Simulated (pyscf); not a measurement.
Routes from HO–P(OH)–OH + H•

Candidate steps break at most two bonds and form at most two. Each was searched with GFN2-xTB (tblite) first. PySCF, gas phase, ωB97X-D3(BJ)/def2-SVP geometries. Energies: ωB97M-D3(BJ)/def2-TZVP, eV, from the separated reactants, doublet surface.

```json
[
 {"products": "•O–P(OH)–OH + H₂", "type": "hydrogen abstraction", "ΔE‡": "0.42", "ΔE": "-0.78", "ΔG‡ 298 K": "0.59", "ΔG‡ 900 K": "1.22", "ν‡ (cm⁻¹)": "1839i"},
 {"products": "H₂O + HO–P•–OH", "type": "substitution at O", "ΔE‡": "1.10", "ΔE": "-0.58", "ΔG‡ 298 K": "1.38", "ΔG‡ 900 K": "1.97", "ν‡ (cm⁻¹)": "1837i"}
]
```

Row 2: On the product side the descent ends in a bound adduct, 0.36 eV under the separated species and 2.15 eV under the saddle at ωB97X-D3(BJ)/def2-TZVP. 

Plain bond fissions and candidates not yet searched are not listed, and one of them may be faster. Each barrier is that of the saddle found; lower ones may exist.
